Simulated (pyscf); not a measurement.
methane (CH₄) + H₃C–Al(F)–Cl → H₃C–Al(F)–CH₂–Cl + hydrogen (H₂), a multi-bond step (singlet surface; C–H, C–H, Al–Cl broken, Al–C, C–Cl, H–H formed). Optimised with ωB97X-D3(BJ)/def2-SVP in PySCF. Energies in kJ/mol from the separated reactants.

AM1 to PM7: differences of heats of formation from MOPAC, which are fitted to 298 K values and so differ in kind from electronic energies by zero-point and thermal terms. 

Problem. Quick PM6 single points give ΔE‡ = 235.8 kJ/mol and ΔE = +77.8 kJ/mol. What does ωB97M-D3(BJ)/def2-TZVP give, and how far is the quick result from it?

Solution. ωB97M-D3(BJ)/def2-TZVP gives ΔE‡ = 389.7 kJ/mol and ΔE = +257.6 kJ/mol. PM6 lies 153.9 kJ/mol under it in the barrier and 179.8 kJ/mol under it in the reaction energy, so on this step it does not hold to within 12.6 kJ/mol. ωB97M-D3(BJ)/def2-TZVP has limits of its own. On the reactant side the descent ends in a complex (not fully relaxed), 17.5 kJ/mol under the separated species and 401.4 kJ/mol under the saddle at ωB97X-D3(BJ)/def2-TZVP. On the product side the descent ends in H₂ loosely held by H₃C–Al(F)–CH₂–Cl, 2.7 kJ/mol under the separated species and 135.0 kJ/mol under the saddle at ωB97X-D3(BJ)/def2-TZVP. What is counted as broken (Al–Cl) persists as a contact inside the product molecule, and stays there when H₂ leaves. The same reactants have a lower exit, to H₃C–Al(CH₃)–F + HCl (barrier +179.1 kJ/mol at ωB97M-D3(BJ)/def2-TZVP, against +389.7 kJ/mol here). H₃C–Al(F)–CH₂–Cl is closed by a dative Al–Cl contact. One saddle was located; it need not be the lowest between these sides.
